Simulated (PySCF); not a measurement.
# C₅H₈O: a tour of settings

Which settings matter for C₅H₈O (`C[C@@H]1C=CCO1`), and how do bad ones show?

Programs: PySCF 2.14.0, with density-fitted response routines of our own. Each step states its level of theory. These are calculated values for one molecule, in the gas phase or a continuum, unless marked as measured. Atoms are numbered from 0 throughout.

## 1. Starting geometry

14 atoms, charge 0, multiplicity 1; geometry from: GFN2-xTB.

Bonds of the start (Å): C0–C1 1.53, C1–C2 1.50, C2–C3 1.32, C3–C4 1.50, C4–O5 1.42, O5–C1 1.43, C0–H6 1.09, C0–H7 1.09, C0–H8 1.09, C1–H9 1.10, C2–H10 1.07, C3–H11 1.07, C4–H12 1.10, C4–H13 1.10.

## 2. Excited states and response: CAM-B3LYP/3-21G

What the job is given:

```
{"job": {"kind": "uv", "xc": "CAM-B3LYP", "basis": "3-21G", "nstates": 1, "ntriplets": 2, "tda": true}, "charge": 0, "multiplicity": 1}
C     -1.819624    -0.302220     0.183522
C     -0.514782    -0.106849     0.962797
C      0.216079     1.134650     0.537598
C      1.372866     0.807964    -0.008745
C      1.539859    -0.679474     0.026614
O      0.400791    -1.170223     0.711802
H     -1.619488    -0.292975    -0.885204
H     -2.260510    -1.259249     0.447465
H     -2.519682     0.493712     0.423650
H     -0.740323    -0.100047     2.040181
H     -0.206786     2.113186     0.663759
H      2.118684     1.455078    -0.430596
H      1.589509    -1.107986    -0.986190
H      2.442729    -0.986040     0.571204
```

With the program's defaults for keys left out, this is: TDA CAM-B3LYP/3-21G, vertical, gas phase, core orbitals frozen in the response.

Run with:

```
$ OMP_NUM_THREADS=1 python probes_run.py task.json out
```

This one command runs all jobs of the session in turn.

The log of the run:

```text
coarse grid: 11480 points
cycle   1  E = -268.8102887843  dE =  9.506e-01  |g| = 5.704e-01  |ddm| = 3.617e+00
cycle   2  E = -268.8001756196  dE =  1.011e-02  |g| = 6.673e-01  |ddm| = 1.218e+00
cycle   3  E = -268.8762433147  dE = -7.607e-02  |g| = 3.892e-02  |ddm| = 6.432e-01
cycle   4  E = -268.8765261315  dE = -2.828e-04  |g| = 2.095e-02  |ddm| = 5.735e-02
cycle   5  E = -268.8766327264  dE = -1.066e-04  |g| = 1.747e-03  |ddm| = 2.571e-02
cycle   6  E = -268.8766334830  dE = -7.566e-07  |g| = 8.293e-04  |ddm| = 3.416e-03
final grid: 110224 points
cycle   7  E = -268.9048431862  dE = -8.508e-06  |g| = 1.789e-03  |ddm| = 1.066e-02
cycle   8  E = -268.9048433645  dE = -1.783e-07  |g| = 1.704e-03  |ddm| = 3.680e-03
cycle   9  E = -268.9048440007  dE = -6.362e-07  |g| = 2.389e-04  |ddm| = 1.669e-03
cycle  10  E = -268.9048440115  dE = -1.079e-08  |g| = 8.997e-05  |ddm| = 2.989e-04
cycle  11  E = -268.9048440134  dE = -1.929e-09  |g| = 1.361e-05  |ddm| = 1.177e-04
cycle  12  E = -268.9048440135  dE = -4.400e-11  |g| = 4.234e-06  |ddm| = 2.047e-05
converged SCF energy = -268.9048440135

Static polarisability (au): isotropic 47.774, principal 35.020 43.716 64.585

Singlet excitations
state   eV       nm        f      main configurations
  1   6.4547    192.1   0.09102   H->L 0.91, H-1->L 0.09

Triplet excitations (Tamm-Dancoff, eV): 4.5136 6.5476
```

Run time: 2.7 s. Hardware: 1 thread of AMD EPYC 9R45, shared host; peak memory 0.44 GiB.

The orbitals next to the gap, with their largest atomic shares:

```tsv
orbital	eV	atoms
HOMO−3	-11.05	C1 18 %, C0 17 %, C2 11 %
HOMO−2	-9.94	O5 66 %, C2 10 %, C3 7 %
HOMO−1	-9.09	C3 34 %, C2 34 %, O5 30 %
HOMO	-7.64	O5 46 %, C2 9 %, C3 9 %
LUMO	2.06	C3 45 %, C2 44 %
LUMO+1	4.70	C4 15 %, H10 13 %, C1 11 %
LUMO+2	5.56	C4 20 %, H13 13 %, C1 13 %
```

With each of the 1 states as a Gaussian band of 0.4 eV half-width at 1/e, the curve within the window shown has maxima at 193 nm (ε 3,700) L/(mol cm). Beyond the last state computed it falls off for lack of states. The curve at chosen wavelengths:

(nm, ε (L/mol/cm)): (184, 2100), (185, 2389), (186, 2669), (187, 2931), (188, 3166), (190, 3518), (191, 3624), (192, 3678), (193, 3680), (194, 3631), (195, 3534), (196, 3395), (197, 3221), (199, 2795), (200, 2559), (201, 2316), (202, 2074), (203, 1838), (204, 1612), (205, 1400), (206, 1205), (208, 868), (209, 727), (210, 603), (211, 497), (212, 406)

Ground-state properties from the same run:

```tsv
property	computed
dipole moment (D)	1.76
polarisability (Å³)	7.08
HOMO–LUMO gap (eV)	9.69
−ε(HOMO) (eV)	7.64
```

## 3. J couplings: PBE0/6-31G

Settings changed since step 2:

```diff
@@ -1,2 +1,2 @@
-{"job": {"kind": "uv", "xc": "CAM-B3LYP", "basis": "3-21G", "nstates": 1, "ntriplets": 2, "tda": true}, "charge": 0, "multiplicity": 1}
+{"job": {"kind": "j", "xc": "PBE0", "basis": "6-31G", "scf": {"aux": "cc-pvdz-ri", "max_cycle": 97}}, "charge": 0, "multiplicity": 5}
 C     -1.819624    -0.302220     0.183522
```

Method: PBE0/6-31G.

The log of the run:

```text
NotImplementedError: this response code serves closed shells only; the SCF ended at -269.68651089 Eh with <S^2> = 6.0080
```

Wall time 3 s (1 thread of AMD EPYC 9R45, shared host); peak memory 0.45 GiB.

Why it failed: The input makes an open shell, and this response code serves closed shells alone. Cure: restore the closed-shell charge and spin, or use an unrestricted response code.

## 4. J couplings: HCTH407/6-31G* in dichloromethane

Settings changed since step 3:

```diff
@@ -1,2 +1,2 @@
-{"job": {"kind": "j", "xc": "PBE0", "basis": "6-31G", "scf": {"aux": "cc-pvdz-ri", "max_cycle": 97}}, "charge": 0, "multiplicity": 5}
+{"job": {"kind": "j", "xc": "HCTH407", "basis": "6-31G*", "solvent": "dichloromethane", "scf": {"conv": 1e-07}}, "charge": 0, "multiplicity": 1}
 C     -1.819624    -0.302220     0.183522
```

With the program's defaults for keys left out, this is: HCTH407/6-31G* indirect spin-spin coupling, non-relativistic, IEF-PCM dichloromethane.

The log of the run:

```text
final grid: 110224 points
cycle   1  E = -270.3894473656  dE =  6.411e-01  |g| = 7.161e-01  |ddm| = 3.467e+00
cycle   2  E = -270.2141860094  dE =  1.753e-01  |g| = 1.168e+00  |ddm| = 2.174e+00
cycle   3  E = -270.5016146153  dE = -2.874e-01  |g| = 1.576e-01  |ddm| = 1.519e+00
cycle   4  E = -270.5067786139  dE = -5.164e-03  |g| = 4.263e-02  |ddm| = 1.771e-01
cycle   5  E = -270.5071902022  dE = -4.116e-04  |g| = 9.131e-03  |ddm| = 4.544e-02
cycle   6  E = -270.5071973711  dE = -7.169e-06  |g| = 7.099e-03  |ddm| = 1.352e-02
cycle   7  E = -270.5072108699  dE = -1.350e-05  |g| = 9.682e-04  |ddm| = 6.981e-03
cycle   8  E = -270.5072110876  dE = -2.177e-07  |g| = 3.438e-04  |ddm| = 1.226e-03
cycle   9  E = -270.5072111181  dE = -3.049e-08  |g| = 3.142e-05  |ddm| = 3.690e-04
converged SCF energy = -270.5072111181

Indirect spin-spin couplings (Hz)
  i      j    bonds     total        FC       PSO       DSO        SD
  0 C    1 C    1     47.918    48.266    -0.587     0.240         -
  0 C    2 C    2     -2.358    -2.239    -0.144     0.025         -
  0 C    3 C    3      3.908     3.853     0.109    -0.053         -
  0 C    4 C    3     -0.697    -0.687     0.046    -0.056         -
  0 C    5 O    2     -4.185    -4.290     0.113    -0.008         -
  0 C    6 H    1    135.706   134.153     0.783     0.770         -
  0 C    7 H    1    134.159   132.578     0.847     0.735         -
  0 C    8 H    1    130.840   129.229     0.888     0.723         -
  0 C    9 H    2      0.467     0.535     0.046    -0.114         -
  0 C   10 H    3      1.080     1.093     0.059    -0.072         -
  0 C   11 H    4     -2.066    -1.958     0.227    -0.335         -
  0 C   12 H    4      4.424     4.463     0.078    -0.116         -
  0 C   13 H    4      5.017     5.148     0.286    -0.417         -
  1 C    2 C    1     54.260    55.438    -1.464     0.286         -
  1 C    3 C    2      1.993     2.122    -0.146     0.016         -
  1 C    4 C    2     -1.313    -0.981    -0.327    -0.006         -
  1 C    5 O    1     15.427    15.790    -0.202    -0.161         -
  1 C    6 H    2     -4.275    -4.191    -0.090     0.006         -
  1 C    7 H    2     -4.938    -4.872    -0.061    -0.006         -
  1 C    8 H    2     -0.246    -0.308     0.065    -0.004         -
  1 C    9 H    1    155.552   154.546    -0.250     1.257         -
  1 C   10 H    2      7.697     7.889    -0.024    -0.169         -
  1 C   11 H    3      7.460     7.684     0.283    -0.507         -
  1 C   12 H    3     -0.564    -0.351     0.146    -0.358         -
  1 C   13 H    3      1.641     1.865     0.214    -0.437         -
  2 C    3 C    1     89.546    96.845    -7.518     0.219         -
  2 C    4 C    2      1.808     1.933    -0.130     0.004         -
  2 C    5 O    2      0.516     0.227     0.295    -0.006         -
  2 C    6 H    3      2.124     2.057    -0.065     0.131         -
  2 C    7 H    3      6.036     6.219     0.227    -0.410         -
  2 C    8 H    3      0.893     0.910    -0.089     0.072         -
  2 C    9 H    2     -4.688    -4.553    -0.097    -0.039         -
  2 C   10 H    1    159.121   158.314    -0.187     0.993         -
  2 C   11 H    2     -1.517    -0.012    -0.976    -0.529         -
  2 C   12 H    3      7.008     7.288     0.100    -0.380         -
  2 C   13 H    3      7.072     7.352     0.131    -0.411         -
  3 C    4 C    1     50.760    51.910    -1.402     0.252         -
  3 C    5 O    2      0.347     0.046     0.304    -0.003         -
  3 C    6 H    4     -0.247    -0.265     0.012     0.005         -
  3 C    7 H    4      0.953     1.072     0.255    -0.374         -
  3 C    8 H    4     -0.297    -0.194     0.192    -0.295         -
  3 C    9 H    3      6.213     6.484     0.131    -0.402         -
  3 C   10 H    2     -0.963     0.527    -0.965    -0.526         -
  3 C   11 H    1    159.465   158.649    -0.129     0.944         -
  3 C   12 H    2     -5.632    -5.494    -0.051    -0.087         -
  3 C   13 H    2     -5.802    -5.639    -0.058    -0.105         -
  4 C    5 O    1     14.576    15.161    -0.441    -0.144         -
  4 C    7 H    4     -0.328    -0.228     0.208    -0.308         -
  4 C    9 H    3      1.858     2.083     0.234    -0.459         -
  4 C   10 H    3      7.789     8.018     0.313    -0.542         -
  4 C   11 H    2      8.481     8.713     0.022    -0.254         -
  4 C   12 H    1    150.201   149.226    -0.075     1.051         -
  4 C   13 H    1    152.016   151.046    -0.072     1.042         -
  5 O    6 H    3     -0.777    -0.835     0.076    -0.018         -
  5 O    7 H    3     -1.034    -0.896    -0.086    -0.052         -
  5 O    8 H    3     -6.799    -7.021    -0.018     0.240         -
  5 O    9 H    2     -8.258    -7.902    -0.381     0.024         -
  5 O   10 H    3     -1.131    -1.263    -0.163     0.294         -
  5 O   11 H    3     -1.109    -1.246    -0.157     0.295         -
  5 O   12 H    2     -5.751    -5.359    -0.462     0.069         -
  5 O   13 H    2     -7.891    -7.462    -0.489     0.060         -
  6 H    7 H    2    -14.968   -13.913     1.332    -2.388         -
  6 H    8 H    2    -15.571   -14.478     1.371    -2.464         -
  6 H    9 H    3      9.184    10.308     1.601    -2.725         -
  6 H   10 H    4     -0.362    -0.094     0.221    -0.489         -
  6 H   12 H    5      0.163    -0.021    -0.504     0.688         -
  6 H   13 H    5     -0.710    -0.184     0.860    -1.386         -
  7 H    8 H    2    -15.951   -14.844     1.471    -2.577         -
  7 H    9 H    3      3.240     3.490     0.022    -0.273         -
  7 H   10 H    4     -0.681    -0.041     0.996    -1.635         -
  7 H   11 H    5     -0.259     0.335     0.931    -1.525         -
  7 H   12 H    5     -0.197     0.109     0.373    -0.679         -
  7 H   13 H    5     -0.605    -0.103     0.875    -1.377         -
  8 H    9 H    3      1.048     1.234     0.011    -0.197         -
  8 H   10 H    4      0.566     0.364    -0.509     0.711         -
  8 H   11 H    5     -0.342     0.144     0.698    -1.184         -
  8 H   12 H    5     -0.758    -0.264     0.725    -1.219         -
  8 H   13 H    5     -0.660    -0.067     1.005    -1.598         -
  9 H   10 H    3      1.525     1.875     0.319    -0.669         -
  9 H   11 H    4     -3.356    -2.543     1.124    -1.936         -
  9 H   12 H    4      6.623     7.503     1.457    -2.337         -
  9 H   13 H    4      2.753     3.297     0.710    -1.254         -
 10 H   11 H    3      5.799     6.602     0.341    -1.145         -
 10 H   12 H    4     -4.156    -3.332     1.108    -1.931         -
 10 H   13 H    4     -3.877    -3.044     1.127    -1.959         -
 11 H   12 H    3      1.616     2.068     0.424    -0.875         -
 11 H   13 H    3      1.755     2.180     0.385    -0.810         -
 12 H   13 H    2    -14.643   -13.777     1.114    -1.980         -
```

Wall time 3.8 s (1 thread of AMD EPYC 9R45, shared host); peak memory 0.63 GiB.

This basis has no tight s functions, so the Fermi-contact terms are rough.

A choice of the couplings up to four bonds, sorted by the number of bonds, with means over like pairs; isotopes 13C, 1H, 17O:

```tsv
pair	bonds	J (Hz)	Fermi contact (Hz)	dihedral (°)
C3–H11	1	159.5	158.6	–
C2–H10	1	159.1	158.3	–
C1–H9	1	155.6	154.5	–
C4–H13	1	152.0	151.0	–
C4–H12	1	150.2	149.2	–
C0–H6	1	133.6	132.0	–
C2–C3	1	89.5	96.8	–
C1–C2	1	54.3	55.4	–
C3–C4	1	50.8	51.9	–
H6–H7	2	-15.5	-14.4	–
H12–H13	2	-14.6	-13.8	–
C4–H11	2	8.5	8.7	–
O5–H9	2	-8.3	-7.9	–
O5–H13	2	-7.9	-7.5	–
C1–H10	2	7.7	7.9	–
C3–H13	2	-5.8	-5.6	–
O5–H12	2	-5.8	-5.4	–
C3–H12	2	-5.6	-5.5	–
C4–H10	3	7.8	8.0	-180
C1–H11	3	7.5	7.7	179
C2–H13	3	7.1	7.4	-122
C2–H12	3	7.0	7.3	117
C3–H9	3	6.2	6.5	122
H10–H11	3	5.8	6.6	0
H6–H9	3	4.5	5.0	–
C0–C3	3	3.9	3.9	-116
C2–H6	3	3.0	3.1	–
H9–H12	4	6.6	7.5	–
C0–H13	4	5.0	5.1	–
C0–H12	4	4.4	4.5	–
H10–H12	4	-4.2	-3.3	–
H10–H13	4	-3.9	-3.0	–
H9–H11	4	-3.4	-2.5	–
H9–H13	4	2.8	3.3	–
C0–H11	4	-2.1	-2.0	–
```

The spin-dipole term was not solved, so all couplings lack that part.

The response was solved for the nuclei of C, H alone, so couplings that need other nuclei can be missing.

Quadrupole couplings from the field gradients of the same density:

```tsv
atom	isotope	eQq/h (MHz)	η
O5	17O	11.1	0.96
```

## 5. Ultraviolet spectrum: LDA/def2-SVPD

Settings changed since step 4:

```diff
@@ -1,2 +1,2 @@
-{"job": {"kind": "j", "xc": "HCTH407", "basis": "6-31G*", "solvent": "dichloromethane", "scf": {"conv": 1e-07}}, "charge": 0, "multiplicity": 1}
+{"job": {"kind": "uv", "xc": "LDA", "basis": "def2-SVPD", "nstates": 25, "ntriplets": 2, "tda": true, "grid": 3}, "charge": 0, "multiplicity": 1}
 C     -1.819624    -0.302220     0.183522
```

Level: TDA LDA/def2-SVPD, vertical, gas phase, core orbitals frozen in the response.

The log of the run:

```text
coarse grid: 11480 points
cycle   1  E = -267.8151296022  dE =  6.033e-01  |g| = 6.904e-01  |ddm| = 6.148e+00
cycle   2  E = -267.5191329422  dE =  2.960e-01  |g| = 1.368e+00  |ddm| = 2.853e+00
cycle   3  E = -267.9200812031  dE = -4.009e-01  |g| = 2.155e-01  |ddm| = 2.197e+00
cycle   4  E = -267.9292195220  dE = -9.138e-03  |g| = 6.318e-02  |ddm| = 3.531e-01
cycle   5  E = -267.9300582245  dE = -8.387e-04  |g| = 1.715e-02  |ddm| = 1.238e-01
cycle   6  E = -267.9300888804  dE = -3.066e-05  |g| = 1.228e-02  |ddm| = 4.826e-02
cycle   7  E = -267.9301293796  dE = -4.050e-05  |g| = 1.969e-03  |ddm| = 2.063e-02
cycle   8  E = -267.9301302547  dE = -8.751e-07  |g| = 5.540e-04  |ddm| = 3.903e-03
final grid: 163136 points
cycle   9  E = -268.0046125117  dE = -5.590e-05  |g| = 4.787e-03  |ddm| = 1.546e-01
cycle  10  E = -268.0046025038  dE =  1.001e-05  |g| = 8.392e-03  |ddm| = 1.675e-02
cycle  11  E = -268.0046175735  dE = -1.507e-05  |g| = 1.218e-03  |ddm| = 1.043e-02
cycle  12  E = -268.0046178751  dE = -3.016e-07  |g| = 2.555e-04  |ddm| = 1.894e-03
cycle  13  E = -268.0046178875  dE = -1.234e-08  |g| = 9.656e-05  |ddm| = 6.159e-04
cycle  14  E = -268.0046178892  dE = -1.717e-09  |g| = 5.503e-05  |ddm| = 2.487e-04
cycle  15  E = -268.0046178900  dE = -7.865e-10  |g| = 9.369e-06  |ddm| = 9.374e-05
converged SCF energy = -268.0046178900

Static polarisability (au): isotropic 64.711, principal 53.230 61.037 79.866

Singlet excitations
state   eV       nm        f      main configurations
  1   4.7920    258.7   0.04209   H->L 0.91, H-1->L 0.09
  2   5.6565    219.2   0.00763   H->L+1 1.00
  3   6.3522    195.2   0.02655   H->L+2 0.99
  4   6.6553    186.3   0.01028   H->L+3 0.98
  5   6.7389    184.0   0.02978   H->L+4 0.99
  6   6.8989    179.7   0.00097   H-2->L 0.89
  7   6.9819    177.6   0.01682   H-1->L+1 0.89
  8   7.1356    173.8   0.01257   H->L+5 0.95
  9   7.3022    169.8   0.01945   H->L+6 0.93
 10   7.4587    166.2   0.02206   H-3->L 0.84
 11   7.5196    164.9   0.01626   H->L+7 0.81
 12   7.6245    162.6   0.04395   H-1->L+2 0.50, H->L+7 0.16, H-1->L 0.14
 13   7.7559    159.9   0.01729   H->L+8 0.93
 14   7.8184    158.6   0.10059   H-1->L+2 0.32, H-1->L+3 0.21, H-1->L 0.20
 15   7.9559    155.8   0.01925   H-2->L+1 0.99
 16   8.0201    154.6   0.01871   H->L+9 0.87, H-1->L+3 0.10
 17   8.0766    153.5   0.03967   H-1->L+4 0.56, H-1->L+3 0.31
 18   8.1104    152.9   0.05586   H-1->L+4 0.42, H-1->L+3 0.28, H-4->L 0.13
 19   8.3880    147.8   0.03550   H-4->L 0.64, H->L+10 0.10
 20   8.4378    146.9   0.00629   H-1->L+5 0.79, H->L+10 0.13
 21   8.4651    146.5   0.00684   H-3->L+1 0.72, H->L+10 0.19
 22   8.4911    146.0   0.00214   H->L+10 0.53, H-3->L+1 0.24, H-1->L+5 0.10
 23   8.5309    145.3   0.01160   H-5->L 0.83
 24   8.5908    144.3   0.07792   H->L+11 0.85
 25   8.6417    143.5   0.00943   H-2->L+2 0.88

Triplet excitations (Tamm-Dancoff, eV): 4.2914 5.3377
```

Wall time 11 s (1 thread of AMD EPYC 9R45, shared host); peak memory 0.63 GiB.

In short: HOMO -5.54 eV, LUMO -1.02 eV; lowest singlet 4.79 eV.

[end of part 1 of 2]
